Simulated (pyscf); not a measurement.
`[CH3][In]([OH])[OH]` + `[OH2]` → `[CH4]` + `[OH][In]([OH])[OH]`, a four-centre exchange (singlet surface; C–In, H–O broken, C–H, In–O formed). Single points on ωB97X-D3(BJ)/def2-SVP structures (PySCF, gas phase). Energies in kJ/mol from the separated reactants.

Small-basis levels: PySCF, no dispersion term, spherical d functions. AM1 to PM7: differences of heats of formation from MOPAC. GFN2-xTB: tblite. Cost: rough CPU time at the saddle relative to B3LYP/6-31G*+LANL2DZ, from one job on a shared machine.

| level | barrier | reaction energy | cost |
|---|---|---|---|
| HF/6-31G*+LANL2DZ | 105.0 | -71.9 | 0.10 |
| MP2/6-31G*+LANL2DZ | 41.8 | -90.6 | 0.1 |
| BP86/6-31G*+LANL2DZ | 20.5 | -79.0 | 1 |
| PBE/6-31G*+LANL2DZ | 13.8 | -77.6 | 1 |
| M06-2X/6-31G*+LANL2DZ | 31.8 | -71.2 | 3 |
| PBE/def2-SVP | 42.0 | -38.3 | 2 |
| GFN2-xTB | 71.3 | -59.6 | – |
| AM1 | [?] | +164.7 | – |
| PM6 | [?] | +6.6 | – |
| ωB97M-D3(BJ)/def2-TZVP | [?] | -31.7 | – |

Task: Some entries are withheld; supply them.

Result: 
- AM1, barrier: 204.5
- PM6, barrier: 116.6
- ωB97M-D3(BJ)/def2-TZVP, barrier: 83.8

Against the last row the barrier runs from -70.0 (PBE/6-31G*+LANL2DZ) to +120.6 kJ/mol (AM1). ωB97M-D3(BJ)/def2-TZVP has limits of its own. On the reactant side the descent ends in an adduct with a In–O contact, 69.6 kJ/mol under the separated species and 147.8 kJ/mol under the saddle at ωB97X-D3(BJ)/def2-TZVP. On the product side the descent ends in a complex, 25.2 kJ/mol under the separated species and 134.1 kJ/mol under the saddle at ωB97X-D3(BJ)/def2-TZVP. What is counted as formed (In–O) is already present as a longer contact in the reactant adduct; forming that adduct is a step of its own. This is the saddle that the search found; another between the same sides may lie lower. Indium carries the def2 core potential in the def2 rows and that of LANL2DZ in the small-basis rows, without spin-orbit coupling.
